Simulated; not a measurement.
# How the smallest direct gap on the k points sampled of chalcopyrite CdGeAs₂ moves with the method

No measured gap is used here.

```
level (code)                   value (eV)  cell (Å³/atom)
-----------------------------  ----------  --------------
LDA+SOC                     0.08           24.77
PBE+SOC                     0.10           24.77
PBEsol+SOC                  0.09           24.77
r²SCAN+SOC                  0.13           24.77
r²SCAN-D4                   0.17           24.97
r²SCAN+rVV10                0.16           24.93
B3LYP (VWN-RPA form)        0.60           24.77
HSE06+SOC                   0.46           24.77
PBE0                        1.03           24.77
```

Computed values are for a static lattice. Spin–orbit coupling is included only where a level's name says +SOC; with heavier elements it mostly lowers gaps and can invert bands.  The rows at 24.77 Å³/atom share one published cell, which was not relaxed at the row's own level; LDA+SOC at the measured cell (atoms relaxed with PBEsol); PBE+SOC at the measured cell (atoms relaxed with PBEsol); PBEsol+SOC at the measured cell (atoms relaxed with PBEsol); r²SCAN-D4 at the level's own equilibrium cell; r²SCAN+rVV10 at the level's own relaxed cell. Cutoffs and k meshes differ between the levels. The gaps are printed without a sign, so the small ones don't tell whether the band order is normal or inverted. The program's density-functional and Hartree–Fock values are scalar-relativistic unless marked +SOC, with PAW data made under PBE.

The program is a code for electronic structure.
